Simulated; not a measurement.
Scan of HAlB, doublet

Starting geometry (PBE0/def2-TZVP stationary point for this spin, not checked as a minimum):

```yaml
atoms:
  - { symbol: B, position_ang: [0.0000, -0.1388, 1.5159] }
  - { symbol: Al, position_ang: [0.0000, 0.0968, -0.5473] }
  - { symbol: H, position_ang: [0.0000, -1.1027, -1.6081] }
```

From there the angle named below is changed in its plane at fixed bond lengths, both arms turning rigidly about the middle atom; atoms are numbered as listed. Energies are in kcal/mol, counted from the starting geometry at the same level.

Basis 6-31G. Correlated methods freeze the noble-gas cores. R marks a restricted (for open shells ROHF) determinant, U an unrestricted one. Active spaces: valence = (7e, 9o) chosen from the atoms' valence shells.

Unrestricted rows (U) aren't spin-pure: their determinants' ⟨S²⟩ exceeds S(S+1) by up to 1.02, so they mix in states of higher spin, at the starting point too. Coupled cluster chose its determinant by trial CCSD, here up to 0.44 eV above the lowest Hartree–Fock solution of its kind, and MP2 stands on that determinant too. Runs in a small pair space aren't shown, since their orbitals change along the scan. A value is left out where its run failed or describes another state than the reference as far as symmetry and spin tell, or, spin-broken singlets apart, can't be checked.

Full CI is exact within this basis and frozen core; it isn't the basis-set limit. The frozen core follows each run's orbitals, which can shift R against U totals by a few meV.

```
angle B1-Al2-H3 (°)  full CI  unpaired electrons (full CI)  error RMP2  error UMP2  error RCCSDT  error RCCSDT(Q)  error NEVPT2 (valence space)  error MRCISD+Q (valence space)
               72.2      0.9                          1.43         2.2        11.1          -0.1              0.0                           0.0                             0.0
               89.7      0.3                          1.51         2.3         2.6           0.0              0.0                           0.0                             0.0
              107.4     -0.7                          1.55         1.5         0.8           0.0              0.0                           0.0                             0.0
              119.5     -0.5                          1.56         0.5         0.2           0.0              0.0                           0.0                             0.0
              125.0      0.0                          1.55         0.0         0.0           0.0              0.0                           0.0                             0.0
              141.7      2.9                          1.52        -1.1        -0.5           0.0              0.0                           0.1                             0.0
              157.4      7.1                          1.45        -1.5         7.4           0.0             -0.1                           0.2                             0.0
              180.0     12.1                          1.25        -4.6           –          -0.1              0.0                           0.4                             0.0
```

Unpaired electrons are Σ n²(2−n)² over natural occupations. Errors are those of relative energies. In total energy the starting point itself misses full CI by: RMP2 29.5, UMP2 22.8, RCCSDT 0.4, RCCSDT(Q) 0.1, NEVPT2 (valence space) 4.1, MRCISD+Q (valence space) 0.2 kcal/mol.

Spread of the error over the points with a reference, to 180.0 ° (largest less smallest): MRCISD+Q (valence space) 0.1, RCCSDT(Q) 0.1, RCCSDT 0.2, NEVPT2 (valence space) 0.4, RMP2 6.8, UMP2 11.6 (7 of 8 points) kcal/mol.

Run times: 190 timed runs behind this (inputs of 3 atoms) needed 0.36 to 94 s of wall time each (median 3.9 s), on one thread of Arm Neoverse V2. Of these: CCSD(T)/6-31G (16 runs), 1.5 to 3.8 s each; PBE0/6-31G (8 runs), 2.4 to 4 s each; PBE/6-31G (8 runs), 3 to 5.5 s each; CCSDT(Q)/6-31G (16 runs), 3.2 to 8.5 s each; CCSDTQ/6-31G (16 runs), 18 to 94 s each. Launch command: `dft run in.yaml --threads 1 --pin off --events-out ev --progress --plain --max-ram 2393MiB`. This isn't a like-for-like benchmark. The hosts were shared with other jobs. The program was a development build.
